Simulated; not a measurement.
The molecule PH, multiplicity 3 (the spin of the measured ground state).

The constants come from a fifth-degree fit in 1/R (seven points, main isotopes). In def2 and cc sets the state is the lowest found near the PBE0 minimum, followed along R.

Frozen-core correlation. CBS(a, b) extrapolates the correlation energy as X⁻³ and adds the Hartree–Fock energy of set b.

Codes used: the program with Gaussian orbitals.

Quantity: r_e, from seven points a level.

Costs are ratios of core time to PBE/def2-TZVPP (roughly 2.0 s), for whole runs (searches for the state included, and forces where a run took them) on one shared machine, so rough; each error counts from the measured 1.4223 Å [Huber and Herzberg (1979), NIST Chemistry WebBook].

A star marks coupled-cluster runs past 200 virtual orbitals, where the program's memory plan changes under this machine's limit, so their costs aren't comparable with smaller runs.

```csv
level,basis functions,cost,error (Å)
SVWN5/def2-TZVPP,56,×0.9,0.019
PBE/def2-TZVPP,56,×1,0.018
B2PLYP/def2-TZVPP,56,×1,0.000
PBE0/def2-TZVPP,56,×2,0.006
wB97M-V/def2-TZVPP,56,×3,-0.001
CCSD(T)/def2-TZVPP,56,×3,0.003
CCSD(T)/aug-cc-pV(T+d)Z,78,×6,0.004
CCSD(T)/def2-QZVPP,100,×10,0.002
"CCSD(T)/CBS(def2-TZVPP, def2-QZVPP)",-,×20,0.002
CCSD(T)/aug-cc-pV(Q+d)Z,135,×40,0.002
CCSD(T)/aug-cc-pV(5+d)Z,216,×800*,0.001
"CCSD(T)/CBS(aug-cc-pV(Q+d)Z, aug-cc-pV(5+d)Z)",-,×800*,0.001
```

The cheapest listed level whose error stays within 0.005 Å: B2PLYP/def2-TZVPP (0.000 Å, cost ×1).

What the step from CCSD(T)/aug-cc-pV(T+d)Z to CCSD(T)/aug-cc-pV(Q+d)Z costs and buys: 78 to 135 functions, cost ×7 (rough); the error goes from 0.004 to 0.002 Å.
